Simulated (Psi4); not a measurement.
# U-wB97X-D/def2-TZVPD (density fitting with cc-pvqz-jkfit, sweep point 5) run of Si2 (disilicon), part 2 of 2

Psi4 1.11.

### Step 3. The doublet anion at the same level

run.py reads:

```python
import psi4

psi4.set_memory(1600000000)
psi4.set_num_threads(1)
psi4.core.set_output_file('psi4.out', False)

m = psi4.geometry("""
-1 2
Si     0.000000     0.000000     0.000000
Si     0.000000     0.000000     2.174210
symmetry c1
""")

psi4.set_options({
    'reference': 'uks',
    'puream': True,
    'scf_type': 'df',
    'dft_radial_points': 99,
    'dft_spherical_points': 590,
    'df_basis_scf': 'cc-pvqz-jkfit',
    'maxiter': 150,
})

e_tot, wfn = psi4.energy("wb97x-d/def2-TZVPD", return_wfn=True)
print(f'total energy {e_tot:.8f} hartree = {e_tot * 27.211386:.5f} eV')
for k, v in sorted(psi4.core.scalar_variables().items()):
    print(f'{k:45s} {v:18.10f}')
```

Command:

```sh
python run.py
```

psi4.out:

```text
=> Loading Basis Set <=

    Name: DEF2-TZVPD
    Role: ORBITAL
    Keyword: BASIS

   => WB97X-D: Empirical Dispersion <=

    Chai and Head-Gordon Dispersion Correction

        s6 =       1.000000

         ---------------------------------------------------------
                                   SCF
                              UKS Reference
                        1 Threads,   1525 MiB Core
         ---------------------------------------------------------

  ==> Geometry <==

    Molecular point group: c1
    Full point group: D_inf_h

    Geometry (in Angstrom), charge = -1, multiplicity = 2:

       Center              X                  Y                   Z               Mass
    ------------   -----------------  -----------------  -----------------  -----------------
         SI           0.000000000000     0.000000000000    -1.087105000000    27.976926534650
         SI           0.000000000000     0.000000000000     1.087105000000    27.976926534650

  Running in c1 symmetry.

  Rotational constants: A = ************  B =      0.25493  C =      0.25493 [cm^-1]
  Rotational constants: A = ************  B =   7642.65429  C =   7642.65429 [MHz]
  Nuclear repulsion =   47.704100933819646

  Charge       = -1
  Multiplicity = 2
  Electrons    = 29
  Nalpha       = 15
  Nbeta        = 14

  ==> Algorithm <==

  SCF Algorithm Type is DF.
  DIIS enabled.
  MOM disabled.
  Fractional occupation disabled.
  Guess Type is SAD.
  Energy threshold   = 1.00e-06
  Density threshold  = 1.00e-06
  Integral threshold = 1.00e-12

  ==> Primary Basis <==

  Basis Set: DEF2-TZVPD
    Blend: DEF2-TZVPD
    Number of shells: 30
    Number of basis functions: 86
    Number of Cartesian functions: 98
    Spherical Harmonics?: true
    Max angular momentum: 3

  ==> DFT Potential <==

   => LibXC <=

    Version 7.1.2

   => Composite Functional: WB97X-D <=

    wB97X-D Hyb-GGA Exchange-Correlation Functional

    Deriv               =              1
    GGA                 =           TRUE
    Meta                =          FALSE

    Exchange Hybrid     =           TRUE
    MP2 Hybrid          =          FALSE

   => Exchange-Correlation Functionals <=

    1.0000   wB97X-D range-separated functional

   => Exact (HF) Exchange <=

    0.7780            HF,LR [omega = 0.2000]
    0.2220               HF

   => LibXC Density Thresholds  <==

    XC_HYB_GGA_XC_WB97X_D:  1.00E-14

   => Molecular Quadrature <=

    Radial Scheme          =       TREUTLER
    Pruning Scheme         =           NONE
    Nuclear Scheme         =       TREUTLER

    Blocking Scheme        =         OCTREE
    BS radius alpha        =              1
    Pruning alpha          =              1
    Radial Points          =             99
    Spherical Points       =            590
    Total Points           =         112054
    Total Blocks           =            980
    Max Points             =            255
    Max Functions          =             85
    Weights Tolerance      =       1.00E-15

   => Loading Basis Set <=

    Name: CC-PVQZ-JKFIT
    Role: JKFIT
    Keyword: DF_BASIS_SCF

  ==> Integral Setup <==

  DFHelper Memory: AOs need 0.051 GiB; user supplied 0.879 GiB.
  SCF_SUBTYPE=INCORE selected. In-core MEM_DF algorithm will be used.
  Using in-core AOs.

  ==> MemDFJK: Density-Fitted J/K Matrices <==

    J tasked:                   Yes
    K tasked:                   Yes
    wK tasked:                  Yes
    Omega:                2.000E-01
    Memory [MiB]:               900
    Algorithm:                 Core
    Schwarz Cutoff:           1E-12
    Mask sparsity (%):       0.6760
    Fitting Condition:        1E-10

   => Auxiliary Basis Set <=

  Basis Set: CC-PVQZ-JKFIT
    Blend: CC-PVQZ-JKFIT
    Number of shells: 80
    Number of basis functions: 296
    Number of Cartesian functions: 382
    Spherical Harmonics?: true
    Max angular momentum: 5

  Cached 100.0% of DFT collocation blocks in 0.238 [GiB].

  Minimum eigenvalue in the overlap matrix is 4.7616368427E-04.
  Reciprocal condition number of the overlap matrix is 9.8481954450E-05.
    Using symmetric orthogonalization.

  ==> Pre-Iterations <==

  SCF Guess: Superposition of Atomic Densities via on-the-fly atomic UHF (no occupation information).

   -------------------------
    Irrep   Nso     Nmo
   -------------------------
     A         86      86
   -------------------------
    Total      86      86
   -------------------------

  ==> Iterations <==

                           Total Energy        Delta E     RMS |[F,P]|

   @DF-UKS iter SAD:  -578.15055736917679   -5.78151e+02   0.00000e+00
   @DF-UKS iter   1:  -578.78305323165580   -6.32496e-01   5.48472e-03 DIIS/ADIIS
   @DF-UKS iter   2:  -578.86689999149019   -8.38468e-02   3.48973e-03 DIIS/ADIIS
   @DF-UKS iter   3:  -578.90587773688139   -3.89777e-02   1.97649e-04 DIIS/ADIIS
   @DF-UKS iter   4:  -578.90647561978130   -5.97883e-04   7.81698e-05 DIIS
   @DF-UKS iter   5:  -578.90658324983394   -1.07630e-04   2.69865e-05 DIIS
   @DF-UKS iter   6:  -578.90659185877382   -8.60894e-06   8.04260e-06 DIIS
   @DF-UKS iter   7:  -578.90659336084491   -1.50207e-06   2.19988e-06 DIIS
   @DF-UKS iter   8:  -578.90659348610893   -1.25264e-07   4.64736e-07 DIIS
  Energy and wave function converged.

  ==> Post-Iterations <==

   Electrons on quadrature grid:
      Nalpha   =   15.0000001239 ; deviation = 1.239e-07
      Nbeta    =   14.0000001248 ; deviation = 1.248e-07
      Ntotal   =   29.0000002487 ; deviation = 2.487e-07

   @Spin Contamination Metric:   1.069846664E-02
   @S^2 Expected:                7.500000000E-01
   @S^2 Observed:                7.606984666E-01
   @S   Expected:                5.000000000E-01
   @S   Observed:                5.000000000E-01

    Orbital Energies [Eh]
    ---------------------

    Alpha Occupied:

       1A    -66.066956     2A    -66.066932     3A     -5.188587
       4A     -5.188355     5A     -3.535451     6A     -3.534050
       7A     -3.531075     8A     -3.531075     9A     -3.530949
      10A     -3.530949    11A     -0.403687    12A     -0.245219
      13A     -0.107076    14A     -0.070860    15A     -0.070860

    Alpha Virtual:

      16A      0.180994    17A      0.180994    18A      0.191708
      19A      0.220381    20A      0.267174    21A      0.281004
      22A      0.281004    23A      0.305715    24A      0.311664
      25A      0.311664    26A      0.315577    27A      0.315577
      28A      0.338832    29A      0.338832    30A      0.364544
      31A      0.428346    32A      0.428346    33A      0.492949
      34A      0.522480    35A      0.539806    36A      0.539806
      37A      0.551554    38A      0.551555    39A      0.591015
      40A      0.591015    41A      0.596545    42A      0.638327
      43A      0.638328    44A      0.722638    45A      0.722638
      46A      0.728555    47A      0.805825    48A      0.941580
      49A      1.186881    50A      1.186883    51A      1.197434
      52A      1.229916    53A      1.229916    54A      1.256272
      55A      1.256272    56A      1.341347    57A      1.341347
      58A      1.343446    59A      1.343447    60A      1.356989
      61A      1.356989    62A      1.369522    63A      1.369523
      64A      1.401534    65A      1.485022    66A      1.485022
      67A      1.488589    68A      1.535248    69A      1.535248
      70A      1.559053    71A      1.559056    72A      1.627156
      73A      1.627156    74A      1.676765    75A      1.961998
      76A      1.961998    77A      2.073353    78A      2.152879
      79A      6.306675    80A      6.306675    81A      6.456413
      82A      6.456413    83A      6.528906    84A      6.668371
      85A      9.651749    86A     10.511026

    Beta Occupied:

       1A    -66.064958     2A    -66.064933     3A     -5.186915
       4A     -5.186720     5A     -3.529972     6A     -3.529972
       7A     -3.529858     8A     -3.529858     9A     -3.528684
      10A     -3.527356    11A     -0.374045    12A     -0.203048
      13A     -0.065461    14A     -0.065461

    Beta Virtual:

      15A      0.109163    16A      0.186302    17A      0.186302
      18A      0.196587    19A      0.227136    20A      0.271968
      21A      0.280873    22A      0.280873    23A      0.311214
      24A      0.311214    25A      0.314458    26A      0.315567
      27A      0.315567    28A      0.337553    29A      0.337553
      30A      0.374782    31A      0.433391    32A      0.433391
      33A      0.509757    34A      0.539960    35A      0.553805
      36A      0.553808    37A      0.560869    38A      0.560869
      39A      0.596121    40A      0.596121    41A      0.608651
      42A      0.641519    43A      0.641520    44A      0.733496
      45A      0.733496    46A      0.739924    47A      0.810734
      48A      0.948181    49A      1.203974    50A      1.203981
      51A      1.216101    52A      1.242963    53A      1.242963
      54A      1.258380    55A      1.258380    56A      1.344555
      57A      1.344556    58A      1.348767    59A      1.348767
      60A      1.359166    61A      1.359166    62A      1.370808
      63A      1.370808    64A      1.419865    65A      1.494107
      66A      1.494107    67A      1.503302    68A      1.543069
      69A      1.543069    70A      1.573971    71A      1.573977
      72A      1.631955    73A      1.631955    74A      1.699095
      75A      1.981776    76A      1.981776    77A      2.092947
      78A      2.173832    79A      6.309264    80A      6.309264
      81A      6.458955    82A      6.458955    83A      6.540066
      84A      6.680048    85A      9.655743    86A     10.516163

    Final Occupation by Irrep:
              A
    DOCC [    14 ]
    SOCC [     1 ]
    NA   [    15 ]
    NB   [    14 ]

  @DF-UKS Final Energy:  -578.90659348610893

   => Energetics <=

    Nuclear Repulsion Energy =             47.7041009338196460
    One-Electron Energy =                -903.3413906669219386
    Two-Electron Energy =                 307.1052712526825417
    DFT Exchange-Correlation Energy =     -30.3745518436137161
    Empirical Dispersion Energy =          -0.0000231620754675
    VV10 Nonlocal Energy =                  0.0000000000000000
    Total Energy =                       -578.9065934861089318

  UHF NO Occupations:
  HONO-2 :   13  A 1.9989764
  HONO-1 :   14  A 1.9960762
  HONO-0 :   15  A 1.0000000
  LUNO+0 :   16  A 0.0039238
  LUNO+1 :   17  A 0.0010236
  LUNO+2 :   18  A 0.0002043
  LUNO+3 :   19  A 0.0002043

Computation Completed

Properties will be evaluated at   0.000000,   0.000000,   0.000000 [a0]

Properties computed using the SCF density matrix

 Multipole Moments:

 ------------------------------------------------------------------------------------
     Multipole            Electronic (a.u.)      Nuclear  (a.u.)        Total (a.u.)
 ------------------------------------------------------------------------------------

 L = 1.  Multiply by 2.5417464519 to convert [e a0] to [Debye]
 Dipole X            :         -0.0000000            0.0000000           -0.0000000
 Dipole Y            :         -0.0000000            0.0000000           -0.0000000
 Dipole Z            :         -0.0000000            0.0000000           -0.0000000
 Magnitude           :                                                    0.0000000

 ------------------------------------------------------------------------------------

	total time  =          9 seconds =       0.15 minutes
```

Standard output:

```text
total energy -578.90659349 hartree = -15752.85077 eV
CURRENT ENERGY                                   -578.9065934861
CURRENT REFERENCE ENERGY                         -578.9065934861
DD SOLVATION ENERGY                                 0.0000000000
DFT FUNCTIONAL TOTAL ENERGY                      -578.9065703240
DFT TOTAL ENERGY                                 -578.9065934861
DFT VV10 ENERGY                                     0.0000000000
DFT XC ENERGY                                     -30.3745518436
DISPERSION CORRECTION ENERGY                       -0.0000231621
GRID ELECTRONS ALPHA                               15.0000001239
GRID ELECTRONS BETA                                14.0000001248
GRID ELECTRONS TOTAL                               29.0000002487
NUCLEAR REPULSION ENERGY                           47.7041009338
ONE-ELECTRON ENERGY                              -903.3413906669
PCM POLARIZATION ENERGY                             0.0000000000
PE ENERGY                                           0.0000000000
SCF ITERATION ENERGY                             -578.9065934861
SCF ITERATIONS                                      8.0000000000
SCF TOTAL ENERGY                                 -578.9065934861
TWO-ELECTRON ENERGY                               307.1052712527
WB97X-D DISPERSION CORRECTION ENERGY               -0.0000231621
XC GRID RADIAL POINTS                              99.0000000000
XC GRID SPHERICAL POINTS                          590.0000000000
XC GRID TOTAL POINTS                           112054.0000000000
```

Run time: 11 s. Hardware: 1 thread of Intel Xeon Platinum 8175M at 2.50GHz (Skylake/Cascade Lake), shared host; peak memory 0.5 GiB.

### Step 4. Outcome

The summary covers parts 1 to 2.

Level: U-wB97X-D/def2-TZVPD (density fitting with cc-pvqz-jkfit, sweep point 5).

| quantity | value |
| --- | --- |
| triplet Si2: total energy | -578.83549 Eh |
| triplet Si2: dipole moment | 0.00 D |
| triplet Si2: HOMO energy (highest over α and β) | -7.41 eV |
| triplet Si2: LUMO energy (lowest over α and β) | -2.37 eV |
| triplet Si2: dispersion energy | -0.06 kJ/mol |
| triplet Si2: ⟨S²⟩ | 2.008 |
| doublet anion: total energy | -578.90659 Eh |
| doublet anion: HOMO energy (highest over α and β) | -1.78 eV |
| doublet anion: LUMO energy (lowest over α and β) | 2.97 eV |
| doublet anion: dispersion energy | -0.06 kJ/mol |
| doublet anion: ⟨S²⟩ | 0.761 |
| vertical electron affinity (to the doublet anion) | 1.935 eV |

What this shows: At fixed nuclei the extra electron is bound by 1.93 eV (187 kJ/mol).
